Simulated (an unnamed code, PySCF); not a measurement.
Molecule: CH$_{4}$Si, charge 0, multiplicity 1. SMILES: [SiH2]=C
Geometry: optimised at B3LYP-D3(BJ)/def2-TZVP (unnamed code).
Unstable Hartree-Fock reference: C=[SiH2].

Quantity: enthalpy of formation at 298 K (from the atomisation energy, B3LYP-D3(BJ)/def2-TZVP harmonic zero-point and thermal terms from PySCF, and the atoms' enthalpies of formation in the G2/97 table, which holds older values for B and Si; no spin-orbit terms, and no core term in the frozen-core levels), in kcal/mol. Correlated levels leave the core frozen unless marked. UHF or UKS for open shells. No spin-orbit coupling. No relativistic terms. The coupled-cluster limit lacks core correlation, which all-electron functionals hold. CBS marks a two-point X^-3 extrapolation of the correlation energy; Hartree-Fock from the larger set.

```json
[
 {"level": "HF/STO-3G", "program": "unnamed code", "enthalpy of formation at 298 K (kcal/mol)": "73.9", "minus last row": "29.3"},
 {"level": "M06-L-D4/def2-TZVPD", "program": "PySCF + dftd4", "enthalpy of formation at 298 K (kcal/mol)": "42.3", "minus last row": "-2.3"},
 {"level": "BHLYP-D4/def2-TZVPD", "program": "unnamed code + dftd4", "enthalpy of formation at 298 K (kcal/mol)": "55.0", "minus last row": "10.4"},
 {"level": "MP2/CBS(cc-pV(T+d)Z,cc-pV(Q+d)Z)", "program": "unnamed code", "enthalpy of formation at 298 K (kcal/mol)": "45.0", "minus last row": "0.4"},
 {"level": "RI-MP2/CBS(cc-pV(T+d)Z,cc-pV(Q+d)Z)", "program": "unnamed code", "enthalpy of formation at 298 K (kcal/mol)": "45.1", "minus last row": "0.5"},
 {"level": "CCSD/6-31G*", "program": "unnamed code", "enthalpy of formation at 298 K (kcal/mol)": "99.5", "minus last row": "54.9"},
 {"level": "CCSD(T)/CBS(cc-pV(T+d)Z,cc-pV(Q+d)Z)", "program": "unnamed code", "enthalpy of formation at 298 K (kcal/mol)": "44.6", "minus last row": "0.0"}
]
```
